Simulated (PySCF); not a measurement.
C₃H₈, charge -1, doublet, at the geometry of the source list (a state made from the parent by changing its charge; the spin is typed, not shown lowest) (in this run its highest filled SCF level lies above zero, so its values depend strongly on the basis, on diffuse functions most of all); HF/6-31G (PySCF).

PySCF was given this input:
```python
from pyscf import gto, scf

mol = gto.Mole()
mol.atom = '''
    C     1.128400    0.516300   -0.318600
    C     0.131900   -0.606000   -0.059600
    C    -1.227000   -0.063700    0.363100
    H     2.092700    0.113400   -0.619200
    H     0.768500    1.170700   -1.109600
    H     1.271200    1.113900    0.579100
    H     0.520000   -1.262000    0.723100
    H     0.017200   -1.205200   -0.965900
    H    -1.926600   -0.876300    0.544100
    H    -1.136900    0.521000    1.276100
    H    -1.639600    0.577700   -0.412600
'''
mol.basis = '6-31g'
mol.charge = -1
mol.spin = 1
mol.verbose = 4
mol.build()

mf = scf.UHF(mol)
mf.kernel()
```

Output, abridged:

```
PySCF version 2.14.0

[INPUT] verbose = 4
[INPUT] num. atoms = 11
[INPUT] num. electrons = 27
[INPUT] charge = -1
[INPUT] spin (= nelec alpha-beta = 2S) = 1
[INPUT] symmetry False subgroup None
[INPUT] Mole.unit = angstrom
[INPUT] Symbol           X                Y                Z      unit          X                Y                Z       unit  Magmom
[INPUT]  1 C      1.128400000000   0.516300000000  -0.318600000000 AA    2.132366958959   0.975665598113  -0.602066743286 Bohr   0.0
[INPUT]  2 C      0.131900000000  -0.606000000000  -0.059600000000 AA    0.249254875830  -1.145174031486  -0.112627677024 Bohr   0.0
[INPUT]  3 C     -1.227000000000  -0.063700000000   0.363100000000 AA   -2.318693954841  -0.120375554135   0.686159555830 Bohr   0.0
[INPUT]  4 H      2.092700000000   0.113400000000  -0.619200000000 AA    3.954629860877   0.214294942526  -1.170118416331 Bohr   0.0
[INPUT]  5 H      0.768500000000   1.170700000000  -1.109600000000 AA    1.452254526728   2.212302374028  -2.096840107817 Bohr   0.0
[INPUT]  6 H      1.271200000000   1.113900000000   0.579100000000 AA    2.402219849547   2.104965930153   1.094340398736 Bohr   0.0
[INPUT]  7 H      0.520000000000  -1.262000000000   0.723100000000 AA    0.982657584774  -2.384834369201   1.366460960673 Bohr   0.0
[INPUT]  8 H      0.017200000000  -1.205200000000  -0.965900000000 AA    0.032503289343  -2.277497925326  -1.825286463717 Bohr   0.0
[INPUT]  9 H     -1.926600000000  -0.876300000000   0.544100000000 AA   -3.640746351587  -1.655967002956   1.028199984376 Bohr   0.0
[INPUT] 10 H     -1.136900000000   0.521000000000   1.276100000000 AA   -2.148429631018   0.984547310898   2.411479507557 Bohr   0.0
[INPUT] 11 H     -1.639600000000   0.577700000000  -0.412600000000 AA   -3.098394953837   1.091694782161  -0.779700998996 Bohr   0.0

nuclear repulsion = 82.9765381213175
number of shells = 31
number of NR pGTOs = 98
number of NR cGTOs = 43
basis = 6-31g
ecp = {}

******** <class 'pyscf.scf.uhf.UHF'> ********
method = UHF
initial guess = minao
damping factor = 0
level_shift factor = 0
DIIS = <class 'pyscf.scf.diis.CDIIS'>
diis_start_cycle = 1
diis_space = 8
diis_damp = 0
SCF conv_tol = 1e-09
SCF conv_tol_grad = None
SCF max_cycles = 50
direct_scf = True
direct_scf_tol = 1e-13
number electrons alpha = 14  beta = 13
Set gradient conv threshold to 3.16228e-05
init E= -118.535307815398

cycle= 1 E= -117.967812826142  delta_E= 0.567  |g|= 0.173  |ddm|= 8.19
cycle= 2 E= -117.989316869911  delta_E= -0.0215  |g|= 0.0503  |ddm|=    1
cycle= 3 E= -117.991019036908  delta_E= -0.0017  |g|= 0.02  |ddm|= 0.168
cycle= 4 E= -117.991294016314  delta_E= -0.000275  |g|= 0.00279  |ddm|= 0.136
cycle= 5 E= -117.991323808557  delta_E= -2.98e-05  |g|= 0.0016  |ddm|= 0.0979
cycle= 6 E= -117.991338438071  delta_E= -1.46e-05  |g|= 0.000977  |ddm|= 0.0791
cycle= 7 E= -117.991346598526  delta_E= -8.16e-06  |g|= 0.000474  |ddm|= 0.0795
cycle= 8 E= -117.99134876363  delta_E= -2.17e-06  |g|= 0.000227  |ddm|= 0.0473
cycle= 9 E= -117.991349160036  delta_E= -3.96e-07  |g|= 0.000118  |ddm|= 0.0188
cycle= 10 E= -117.991349283758  delta_E= -1.24e-07  |g|= 5.9e-05  |ddm|= 0.0124
cycle= 11 E= -117.991349316492  delta_E= -3.27e-08  |g|= 3.26e-05  |ddm|= 0.00655
cycle= 12 E= -117.991349328245  delta_E= -1.18e-08  |g|= 9.87e-06  |ddm|= 0.00546
cycle= 13 E= -117.991349328902  delta_E= -6.58e-10  |g|= 3.71e-06  |ddm|= 0.00112
Extra cycle  E= -117.991349328933  delta_E= -3.06e-11  |g|= 2.57e-06  |ddm|= 8.35e-05
converged SCF energy = -117.991349328933  <S^2> = 0.7533768  2S+1 = 2.003374
```
